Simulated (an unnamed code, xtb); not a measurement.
System: N₂O (charge -1, doublet). 
Geometry from a B3LYP-D3(BJ)/def2-TZVP (unnamed code) optimisation:
```
N
N 1 1.1903
O 1 1.3079 2 133.14
```
Charge -1, spin multiplicity 2.

Harmonic wavenumbers from GFN2-xTB (xtb, at its own minimum), cm⁻¹: 622, 1232, 1864.

**Question.** Give the harmonic wavenumbers at B3LYP-D3(BJ)/def2-TZVP (unnamed code, finite differences of forces, unscaled).

**Answer.** 655, 997, 1684 cm⁻¹. Zero-point energy 4.8 kcal/mol.

**Question.** From these and the geometry, give the ideal-gas thermochemistry at 298.15 K and 1 atm (rigid rotor, harmonic oscillator).

**Answer.** Point group Cs, rotational symmetry number 1. Rotational constants 216.7, 12.81, 12.09 GHz. S(trans) 37.27, S(rot) 19.80, S(vib) 0.46, S(elec, spin only) 1.38, S 58.9 cal/(mol K). H(298) - H(0) 2.48 kcal/mol; G - E(el) -10.3 kcal/mol.
